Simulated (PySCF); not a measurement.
# CF2O: levels of theory, part 3 of 4

The task, for CF2O: compare levels of theory; the runs are relaxation, vibrations and intensities, relaxation with MP2, vibrations with MP2 and relaxation with CCSD(T).

PySCF 2.14.0; relaxation, HF, def2-tzvpp, and further levels as typed in the inputs.

### Step 4. Relaxation with MP2: relaxation with MP2, HF, cc-pvtz

It takes the final geometry of an earlier run.

The input, run.py:

```python
from pyscf import gto, mp, scf
mol = gto.M(atom="mol.xyz", basis="cc-pvtz", verbose=4)
mf = scf.RHF(mol).run(conv_tol=1e-9)
from pyscf.geomopt.geometric_solver import optimize
m = optimize(mp.MP2(mf), maxsteps=60)
print("optimised structure (A):")
for k in range(m.natm): print(m.atom_symbol(k), *(f"{x:.8f}" for x in m.atom_coords(unit="A")[k]))
```

Started as:

```bash
python run.py
```

The log of the run:

```text
[INPUT] num. atoms = 4
[INPUT] num. electrons = 32
[INPUT] charge = 0
[INPUT] spin (= nelec alpha-beta = 2S) = 0
[INPUT] symmetry False subgroup None
[INPUT] Mole.unit = angstrom
[INPUT] Symbol           X                Y                Z      unit          X                Y                Z       unit  Magmom
[INPUT]  1 C     -0.000215910000   0.000000000000   0.043430740000 AA   -0.000408010768   0.000000000000   0.082072203987 Bohr   0.0
[INPUT]  2 O      0.000297900000   0.000000000000   1.213838620000 AA    0.000562949413   0.000000000000   2.293822551220 Bohr   0.0
[INPUT]  3 F      1.064911660000   0.000000000000  -0.733605980000 AA    2.012391384256   0.000000000000  -1.386314385543 Bohr   0.0
[INPUT]  4 F     -1.064918100000   0.000000000000  -0.734039130000 AA   -2.012403554092   0.000000000000  -1.387132920414 Bohr   0.0

nuclear repulsion = 119.504922208426
number of shells = 36
number of NR pGTOs = 168
number of NR cGTOs = 120
basis = cc-pvtz
ecp = {}

******** <class 'pyscf.scf.hf.RHF'> ********
method = RHF
initial guess = minao
damping factor = 0
level_shift factor = 0
DIIS = <class 'pyscf.scf.diis.CDIIS'>
diis_start_cycle = 1
diis_space = 8
diis_damp = 0
SCF conv_tol = 1e-09
SCF conv_tol_grad = None
SCF max_cycles = 50
direct_scf = True
direct_scf_tol = 1e-13
Set gradient conv threshold to 3.16228e-05
Initial guess from minao.
init E= -312.412676036555
  HOMO = -0.481198868102304  LUMO = 0.103881143893963  gap/eV = 15.92084
cycle= 1 E= -311.55896140253  delta_E= 0.854  |g|= 0.967  |ddm|= 1.64
  HOMO = -0.510578833509918  LUMO = 0.0618358274417599  gap/eV = 15.57620
cycle= 2 E= -311.659655281823  delta_E= -0.101  |g|= 0.698  |ddm|= 0.693
  HOMO = -0.569946491505211  LUMO = 0.139750795260335  gap/eV = 19.31185
cycle= 3 E= -311.734751266037  delta_E= -0.0751  |g|= 0.0679  |ddm|= 0.255
  HOMO = -0.547237372010924  LUMO = 0.162394129693288  gap/eV = 19.31006
cycle= 4 E= -311.736013079455  delta_E= -0.00126  |g|= 0.0313  |ddm|= 0.0477
  HOMO = -0.554822225841374  LUMO = 0.162048052557084  gap/eV = 19.50703
cycle= 5 E= -311.736334989965  delta_E= -0.000322  |g|= 0.0107  |ddm|= 0.0233
  HOMO = -0.556343944524112  LUMO = 0.161299900206366  gap/eV = 19.52808
cycle= 6 E= -311.736396123207  delta_E= -6.11e-05  |g|= 0.00514  |ddm|= 0.00986
  HOMO = -0.557243434782237  LUMO = 0.16159003341655  gap/eV = 19.56045
cycle= 7 E= -311.736414080507  delta_E= -1.8e-05  |g|= 0.00119  |ddm|= 0.00709
  HOMO = -0.557523618398193  LUMO = 0.161763336245443  gap/eV = 19.57279
cycle= 8 E= -311.736415030327  delta_E= -9.5e-07  |g|= 0.000209  |ddm|= 0.00179
  HOMO = -0.557559078135247  LUMO = 0.161759366418163  gap/eV = 19.57365
cycle= 9 E= -311.736415053726  delta_E= -2.34e-08  |g|= 4.63e-05  |ddm|= 0.000268
  HOMO = -0.557566287346612  LUMO = 0.161754165212185  gap/eV = 19.57371
cycle= 10 E= -311.736415054909  delta_E= -1.18e-09  |g|= 8.71e-06  |ddm|= 5.78e-05
  HOMO = -0.557568332281365  LUMO = 0.1617545170411  gap/eV = 19.57377
cycle= 11 E= -311.736415054948  delta_E= -3.98e-11  |g|= 2.46e-06  |ddm|= 1.07e-05
  HOMO = -0.557568188358827  LUMO = 0.161754282967363  gap/eV = 19.57376
Extra cycle  E= -311.73641505495  delta_E= -1.14e-12  |g|= 1.36e-06  |ddm|= 1.59e-06
converged SCF energy = -311.73641505495
Create scanner for <class 'pyscf.grad.mp2.Gradients'>
Set <class 'pyscf.mp.mp2.RMP2'> as a scanner
Create scanner for <class 'pyscf.scf.hf.RHF'>

Geometry optimization cycle 1
Cartesian coordinates (Angstrom)
 Atom        New coordinates             dX        dY        dZ
   C  -0.000216   0.000000   0.043431    0.000000  0.000000  0.000000
   O   0.000298   0.000000   1.213839    0.000000  0.000000 -0.000000
   F   1.064912   0.000000  -0.733606    0.000000  0.000000  0.000000
   F  -1.064918   0.000000  -0.734039    0.000000  0.000000  0.000000

WARN: Mole.unit (angstrom) is changed to Bohr

New geometry
   1 C     -0.000215910000   0.000000000000   0.043430740000 AA   -0.000408010768   0.000000000000   0.082072203987 Bohr
   2 O      0.000297900000   0.000000000000   1.213838620000 AA    0.000562949413   0.000000000000   2.293822551220 Bohr
   3 F      1.064911660000   0.000000000000  -0.733605980000 AA    2.012391384256   0.000000000000  -1.386314385543 Bohr
   4 F     -1.064918100000   0.000000000000  -0.734039130000 AA   -2.012403554092   0.000000000000  -1.387132920414 Bohr

******** <class 'pyscf.scf.hf.RHF_Scanner'> ********
method = RHF_Scanner
initial guess = minao
damping factor = 0
level_shift factor = 0
DIIS = <class 'pyscf.scf.diis.CDIIS'>
diis_start_cycle = 1
diis_space = 8
diis_damp = 0
SCF conv_tol = 1e-09
SCF conv_tol_grad = None
SCF max_cycles = 50
direct_scf = True
direct_scf_tol = 1e-13
Set gradient conv threshold to 3.16228e-05
init E= -311.73641505495
  HOMO = -0.557568490210096  LUMO = 0.161754401248212  gap/eV = 19.57377
cycle= 1 E= -311.73641505495  delta_E= 2.27e-13  |g|= 9.76e-07  |ddm|= 8.88e-07
  HOMO = -0.557568258113704  LUMO = 0.16175435211753  gap/eV = 19.57377
Extra cycle  E= -311.73641505495  delta_E= -7.39e-13  |g|= 6.83e-07  |ddm|= 5.7e-07
converged SCF energy = -311.73641505495

******** <class 'pyscf.mp.mp2.RMP2_Scanner'> ********
nocc = 16, nmo = 120
E(RMP2_Scanner) = -312.667669326939  E_corr = -0.931254271988763
E(SCS-RMP2_Scanner) = -312.640356762778  E_corr = -0.903941707827899
E_corr(same-spin) = -0.246419329106097
E_corr(oppo-spin) = -0.684834942882667
--------------- RMP2_Scanner gradients ---------------
         x                y                z
0 C    -0.0001892416     0.0000000000     0.0109474158
1 O     0.0001511219    -0.0000000000    -0.0053427280
2 F     0.0057062350     0.0000000000    -0.0027302042
3 F    -0.0056681153     0.0000000000    -0.0028744835
----------------------------------------------
cycle 1: E = -312.667669327  dE = -312.668  norm(grad) = 0.0151279

Geometry optimization cycle 2
Cartesian coordinates (Angstrom)
 Atom        New coordinates             dX        dY        dZ
   C   0.002077  -0.000000   0.044339    0.002293 -0.000000  0.000908
   O  -0.003178   0.000000   1.217067   -0.003476  0.000000  0.003229
   F   1.056736  -0.000000  -0.738018   -0.008176 -0.000000 -0.004412
   F  -1.055560  -0.000000  -0.733764    0.009359 -0.000000  0.000275
New geometry
   1 C      0.002077394704  -0.000000000000   0.044338849450 AA    0.003925707043  -0.000000000000   0.083788282138 Bohr
   2 O     -0.003177889410   0.000000000000   1.217067413420 AA   -0.006005340640   0.000000000000   2.299924086497 Bohr
   3 F      1.056735639753  -0.000000000000  -0.738018148130 AA    1.996940945199  -0.000000000000  -1.394652174924 Bohr
   4 F     -1.055559595046  -0.000000000000  -0.733763864737 AA   -1.994718542793  -0.000000000000  -1.386612744456 Bohr

******** <class 'pyscf.scf.hf.RHF_Scanner'> ********
method = RHF_Scanner
initial guess = minao
damping factor = 0
level_shift factor = 0
DIIS = <class 'pyscf.scf.diis.CDIIS'>
diis_start_cycle = 1
diis_space = 8
diis_damp = 0
SCF conv_tol = 1e-09
SCF conv_tol_grad = None
SCF max_cycles = 50
direct_scf = True
direct_scf_tol = 1e-13
Set gradient conv threshold to 3.16228e-05
init E= -311.744183634985
  HOMO = -0.557161406943461  LUMO = 0.163466295046526  gap/eV = 19.60928
cycle= 1 E= -311.73684861278  delta_E= 0.00734  |g|= 0.0073  |ddm|= 0.0144
  HOMO = -0.556328984647399  LUMO = 0.162538755593156  gap/eV = 19.56139
cycle= 2 E= -311.736859740174  delta_E= -1.11e-05  |g|= 0.00431  |ddm|= 0.00503
  HOMO = -0.557059632883222  LUMO = 0.162649009982594  gap/eV = 19.58427
cycle= 3 E= -311.736863199257  delta_E= -3.46e-06  |g|= 0.00144  |ddm|= 0.002
  HOMO = -0.556782658149013  LUMO = 0.162705450071524  gap/eV = 19.57827
cycle= 4 E= -311.736863973606  delta_E= -7.74e-07  |g|= 0.000316  |ddm|= 0.00121
  HOMO = -0.556816697524559  LUMO = 0.162651099850875  gap/eV = 19.57772
cycle= 5 E= -311.736864017142  delta_E= -4.35e-08  |g|= 0.000106  |ddm|= 0.00031
  HOMO = -0.556792086917275  LUMO = 0.162655783718824  gap/eV = 19.57717
cycle= 6 E= -311.736864020126  delta_E= -2.98e-09  |g|= 3.52e-05  |ddm|= 7.15e-05
  HOMO = -0.556787493967457  LUMO = 0.162656955306048  gap/eV = 19.57708
cycle= 7 E= -311.73686402054  delta_E= -4.14e-10  |g|= 1.12e-05  |ddm|= 2.75e-05
  HOMO = -0.556786813012597  LUMO = 0.162655513949613  gap/eV = 19.57702
Extra cycle  E= -311.736864020602  delta_E= -6.13e-11  |g|= 5.9e-06  |ddm|= 9.36e-06
converged SCF energy = -311.736864020602

******** <class 'pyscf.mp.mp2.RMP2_Scanner'> ********
nocc = 16, nmo = 120
E(RMP2_Scanner) = -312.667734291007  E_corr = -0.930870270405615
E(SCS-RMP2_Scanner) = -312.640387666002  E_corr = -0.903523645400929
E_corr(same-spin) = -0.246370014329779
E_corr(oppo-spin) = -0.684500256075836
--------------- RMP2_Scanner gradients ---------------
         x                y                z
0 C     0.0014014524    -0.0000000000     0.0052936790
1 O    -0.0015413505     0.0000000000    -0.0013680487
2 F    -0.0003417020     0.0000000000    -0.0028756821
3 F     0.0004816000     0.0000000000    -0.0010499483
----------------------------------------------
cycle 2: E = -312.667734291  dE = -6.49641e-05  norm(grad) = 0.00662986

Geometry optimization cycle 3
Cartesian coordinates (Angstrom)
 Atom        New coordinates             dX        dY        dZ
   C  -0.002852   0.000000   0.039537   -0.004930  0.000000 -0.004802
   O   0.004668   0.000000   1.214172    0.007846 -0.000000 -0.002896
   F   1.056826  -0.000000  -0.728790    0.000091 -0.000000  0.009228
   F  -1.058566  -0.000000  -0.735294   -0.003007 -0.000000 -0.001530
New geometry
   1 C     -0.002852256814   0.000000000000   0.039536594998 AA   -0.005389984216   0.000000000000   0.074713336444 Bohr
   2 O      0.004667764658   0.000000000000   1.214171845093 AA    0.008820796817   0.000000000000   2.294452255383 Bohr
   3 F      1.056826381211  -0.000000000000  -0.728790011521 AA    1.997112421703  -0.000000000000  -1.377213524092 Bohr
   4 F     -1.058566339054  -0.000000000000  -0.735294178564 AA   -2.000400465495  -0.000000000000  -1.389504618474 Bohr

******** <class 'pyscf.scf.hf.RHF_Scanner'> ********
method = RHF_Scanner
initial guess = minao
damping factor = 0
level_shift factor = 0
DIIS = <class 'pyscf.scf.diis.CDIIS'>
diis_start_cycle = 1
diis_space = 8
diis_damp = 0
SCF conv_tol = 1e-09
SCF conv_tol_grad = None
SCF max_cycles = 50
direct_scf = True
direct_scf_tol = 1e-13
Set gradient conv threshold to 3.16228e-05
init E= -311.741482060664
  HOMO = -0.555571389891215  LUMO = 0.163158903893768  gap/eV = 19.55765
cycle= 1 E= -311.737162752214  delta_E= 0.00432  |g|= 0.0115  |ddm|= 0.0183
  HOMO = -0.553282589289333  LUMO = 0.163449210923174  gap/eV = 19.50327
cycle= 2 E= -311.737184427118  delta_E= -2.17e-05  |g|= 0.008  |ddm|= 0.00833
  HOMO = -0.554905124467782  LUMO = 0.163282732956235  gap/eV = 19.54289
cycle= 3 E= -311.737194363331  delta_E= -9.94e-06  |g|= 0.00155  |ddm|= 0.00306
  HOMO = -0.554917356775212  LUMO = 0.163272505751149  gap/eV = 19.54294
cycle= 4 E= -311.73719549057  delta_E= -1.13e-06  |g|= 0.00046  |ddm|= 0.00156
  HOMO = -0.55497937867352  LUMO = 0.163280088049412  gap/eV = 19.54484
cycle= 5 E= -311.737195563932  delta_E= -7.34e-08  |g|= 0.000173  |ddm|= 0.000404
  HOMO = -0.554964800637936  LUMO = 0.163277556876118  gap/eV = 19.54437
cycle= 6 E= -311.737195570855  delta_E= -6.92e-09  |g|= 3.66e-05  |ddm|= 0.000105
  HOMO = -0.554967619547472  LUMO = 0.163278703739454  gap/eV = 19.54448
cycle= 7 E= -311.737195571353  delta_E= -4.98e-10  |g|= 8.26e-06  |ddm|= 3.69e-05
  HOMO = -0.554969294522031  LUMO = 0.163278393894883  gap/eV = 19.54452
Extra cycle  E= -311.737195571377  delta_E= -2.34e-11  |g|= 4.35e-06  |ddm|= 6.71e-06
converged SCF energy = -311.737195571377

******** <class 'pyscf.mp.mp2.RMP2_Scanner'> ********
nocc = 16, nmo = 120
E(RMP2_Scanner) = -312.667740599049  E_corr = -0.930545027672627
E(SCS-RMP2_Scanner) = -312.640390571285  E_corr = -0.903194999908219
E_corr(same-spin) = -0.246298884575692
E_corr(oppo-spin) = -0.684246143096934
--------------- RMP2_Scanner gradients ---------------
         x                y                z
0 C    -0.0018012980     0.0000000000    -0.0028719570
1 O     0.0022939439    -0.0000000000     0.0004071659
2 F    -0.0017211029    -0.0000000000     0.0026778776
3 F     0.0012284570    -0.0000000000    -0.0002130864
----------------------------------------------
cycle 3: E = -312.667740599  dE = -6.30804e-06  norm(grad) = 0.00534869

Geometry optimization cycle 4
Cartesian coordinates (Angstrom)
 Atom        New coordinates             dX        dY        dZ
   C   0.000101  -0.000000   0.040604    0.002953 -0.000000  0.001068
   O  -0.000244   0.000000   1.214593   -0.004912  0.000000  0.000422
   F   1.059221  -0.000000  -0.732955    0.002395  0.000000 -0.004165
   F  -1.059002   0.000000  -0.732619   -0.000436  0.000000  0.002675
New geometry
   1 C      0.000100763619  -0.000000000000   0.040604357072 AA    0.000190415643  -0.000000000000   0.076731114331 Bohr
   2 O     -0.000243973030   0.000000000000   1.214593444710 AA   -0.000461042209   0.000000000000   2.295248963194 Bohr
   3 F      1.059221134868  -0.000000000000  -0.732954615034 AA    2.001637850252  -0.000000000000  -1.385083484150 Bohr
   4 F     -1.059002375456   0.000000000000  -0.732618936743 AA   -2.001224454875   0.000000000000  -1.384449144114 Bohr

******** <class 'pyscf.scf.hf.RHF_Scanner'> ********
method = RHF_Scanner
initial guess = minao
damping factor = 0
level_shift factor = 0
DIIS = <class 'pyscf.scf.diis.CDIIS'>
diis_start_cycle = 1
diis_space = 8
diis_damp = 0
SCF conv_tol = 1e-09
SCF conv_tol_grad = None
SCF max_cycles = 50
direct_scf = True
direct_scf_tol = 1e-13
Set gradient conv threshold to 3.16228e-05
init E= -311.733615535168
  HOMO = -0.555570340351931  LUMO = 0.162392587610508  gap/eV = 19.53677
cycle= 1 E= -311.737010170616  delta_E= -0.00339  |g|= 0.00502  |ddm|= 0.0097
  HOMO = -0.556066477734355  LUMO = 0.162795312941308  gap/eV = 19.56123
cycle= 2 E= -311.737015053913  delta_E= -4.88e-06  |g|= 0.00311  |ddm|= 0.00356
  HOMO = -0.555524580637416  LUMO = 0.162778552925564  gap/eV = 19.54602
cycle= 3 E= -311.737016641116  delta_E= -1.59e-06  |g|= 0.000826  |ddm|= 0.0013
  HOMO = -0.555625780622425  LUMO = 0.162750881152061  gap/eV = 19.54802
cycle= 4 E= -311.73701690971  delta_E= -2.69e-07  |g|= 0.000208  |ddm|= 0.00075
  HOMO = -0.555586533187485  LUMO = 0.162768919427695  gap/eV = 19.54745
cycle= 5 E= -311.737016924723  delta_E= -1.5e-08  |g|= 7.91e-05  |ddm|= 0.000182
  HOMO = -0.555596893644113  LUMO = 0.162769099729148  gap/eV = 19.54773
cycle= 6 E= -311.737016926204  delta_E= -1.48e-09  |g|= 2e-05  |ddm|= 4.84e-05
  HOMO = -0.555597638139744  LUMO = 0.162767483684405  gap/eV = 19.54771
cycle= 7 E= -311.737016926355  delta_E= -1.51e-10  |g|= 5.02e-06  |ddm|= 1.9e-05
  HOMO = -0.555597047706614  LUMO = 0.162768206884504  gap/eV = 19.54771
Extra cycle  E= -311.737016926366  delta_E= -1.05e-11  |g|= 2.55e-06  |ddm|= 4.05e-06
converged SCF energy = -311.737016926366

******** <class 'pyscf.mp.mp2.RMP2_Scanner'> ********
nocc = 16, nmo = 120
E(RMP2_Scanner) = -312.667772904234  E_corr = -0.930755977868506
E(SCS-RMP2_Scanner) = -312.640429591835  E_corr = -0.903412665468892
E_corr(same-spin) = -0.246339816892287
E_corr(oppo-spin) = -0.684416160976219
--------------- RMP2_Scanner gradients ---------------
         x                y                z
0 C    -0.0000134213    -0.0000000000     0.0000384512
1 O    -0.0001100994     0.0000000000    -0.0002023230
2 F     0.0002409626     0.0000000000    -0.0000244550
3 F    -0.0001174419     0.0000000000     0.0001883268
----------------------------------------------
cycle 4: E = -312.667772904  dE = -3.23052e-05  norm(grad) = 0.000403281

Geometry optimization cycle 5
Cartesian coordinates (Angstrom)
 Atom        New coordinates             dX        dY        dZ
   C   0.000000   0.000000   0.040828   -0.000100  0.000000  0.000224
   O  -0.000003  -0.000000   1.214895    0.000241 -0.000000  0.000301
   F   1.058737  -0.000000  -0.733025   -0.000484 -0.000000 -0.000070
   F  -1.058659  -0.000000  -0.733074    0.000343 -0.000000 -0.000455
New geometry
   1 C      0.000000497122   0.000000000001   0.040828016822 AA    0.000000939425   0.000000000002   0.077153770004 Bohr
   2 O     -0.000002838787  -0.000000000000   1.214894650548 AA   -0.000005364529  -0.000000000000   2.295818159734 Bohr
   3 F      1.058736814154  -0.000000000000  -0.733024903734 AA    2.000722616746  -0.000000000001  -1.385216310544 Bohr
   4 F     -1.058658922490  -0.000000000000  -0.733073513629 AA   -2.000575422832  -0.000000000001  -1.385308169931 Bohr

******** <class 'pyscf.scf.hf.RHF_Scanner'> ********
method = RHF_Scanner
initial guess = minao
damping factor = 0
level_shift factor = 0
DIIS = <class 'pyscf.scf.diis.CDIIS'>
diis_start_cycle = 1
diis_space = 8
diis_damp = 0
SCF conv_tol = 1e-09
SCF conv_tol_grad = None
SCF max_cycles = 50
direct_scf = True
direct_scf_tol = 1e-13
Set gradient conv threshold to 3.16228e-05
init E= -311.737019333425
  HOMO = -0.555658744893606  LUMO = 0.162756274962465  gap/eV = 19.54907
cycle= 1 E= -311.737011656752  delta_E= 7.68e-06  |g|= 0.000343  |ddm|= 0.000866
  HOMO = -0.555669151356112  LUMO = 0.162749182966335  gap/eV = 19.54916
cycle= 2 E= -311.737011696726  delta_E= -4e-08  |g|= 0.000173  |ddm|= 0.000253
  HOMO = -0.555627145913162  LUMO = 0.162755616234616  gap/eV = 19.54819
cycle= 3 E= -311.737011704624  delta_E= -7.9e-09  |g|= 8.93e-05  |ddm|= 0.000106
  HOMO = -0.555634052353335  LUMO = 0.162753635454287  gap/eV = 19.54832
cycle= 4 E= -311.737011707423  delta_E= -2.8e-09  |g|= 1.35e-05  |ddm|= 7.78e-05
  HOMO = -0.55563175607255  LUMO = 0.162752815470411  gap/eV = 19.54824
cycle= 5 E= -311.737011707486  delta_E= -6.29e-11  |g|= 4.99e-06  |ddm|= 1.16e-05
  HOMO = -0.555632050963776  LUMO = 0.162753122049038  gap/eV = 19.54826
Extra cycle  E= -311.73701170749  delta_E= -4.55e-12  |g|= 3.36e-06  |ddm|= 3.28e-06
converged SCF energy = -311.73701170749

******** <class 'pyscf.mp.mp2.RMP2_Scanner'> ********
nocc = 16, nmo = 120
E(RMP2_Scanner) = -312.667773059186  E_corr = -0.930761351696249
E(SCS-RMP2_Scanner) = -312.640428310701  E_corr = -0.903416603210837
E_corr(same-spin) = -0.246342714028456
E_corr(oppo-spin) = -0.684418637667793
--------------- RMP2_Scanner gradients ---------------
         x                y                z
0 C    -0.0000226798     0.0000000000     0.0000481757
1 O     0.0000045030    -0.0000000000     0.0000030207
2 F    -0.0000087938    -0.0000000000    -0.0000296803
3 F     0.0000269706    -0.0000000000    -0.0000215160
----------------------------------------------
cycle 5: E = -312.667773059  dE = -1.54952e-07  norm(grad) = 7.08045e-05
optimised structure (A):
C 0.00000050 0.00000000 0.04082802
O -0.00000284 -0.00000000 1.21489465
F 1.05873681 -0.00000000 -0.73302490
F -1.05865892 -0.00000000 -0.73307351
```

Run time: 52 s. Hardware: 4 threads of AMD EPYC 7R43 (Zen 3), shared host.

[end of part 3 of 4]
